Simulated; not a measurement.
Isolated molecules relaxed with PBE0-D4/def2-TZVP; ΔE leaves out vibrations. CCSD(T)/CBS is the MP2 limit (def2-TZVPP, def2-QZVPP) plus CCSD(T) − MP2 in def2-TZVPP, frozen cores. This one scheme is used for every species. DFT in def2-TZVPP. Each species was taken in one conformer, which may not be the lowest.

Consider the formal exchange of groups at a C–C bond: `C/C(F)=C/CF` + `C=CCl` → `C=C(Cl)CF` + `C=C(C)F`.

| species | CAM-B3LYP-D4 energy (Eh) |
| --- | --- |
| `C/C(F)=C/CF` | -355.72131 |
| `C=CCl` | -538.20264 |
| `C=C(Cl)CF` | -676.77362 |
| `C=C(C)F` | -217.15278 |

Work out ΔE.

ΔE = (-676.77362) + (-217.15278) − (-355.72131) − (-538.20264) = -0.00245 Eh = -0.07 eV. CCSD(T)/CBS gives -0.07 eV.

Largest T1 diagnostic among the species: 0.011.

Leaving LDA and LC-ωPBE aside and taking each functional with its dispersion term where it has one, the values, not all of them listed here, spread over 0.03 eV, from r2SCAN0-D4 to BLYP-D4. LDA lies −0.05 eV from PBE without D4. From BLYP to BHLYP (50 % exact exchange), in def2-TZVPP and without D4, ΔE moves by −0.03 eV.

Wall-clock times of runs on species here (6 to 12 atoms): BLYP-D4/def2-TZVPP single point (4 runs), 0.45 to 3 s each; PBE0-D4/def2-TZVP vibrational analysis (4 runs), 15 s to 3.2 min each. They ran on 2 to 4 threads of Arm Neoverse V1 or Intel Xeon Platinum 8488C. The hosts were shared with other jobs. The program was a development build.
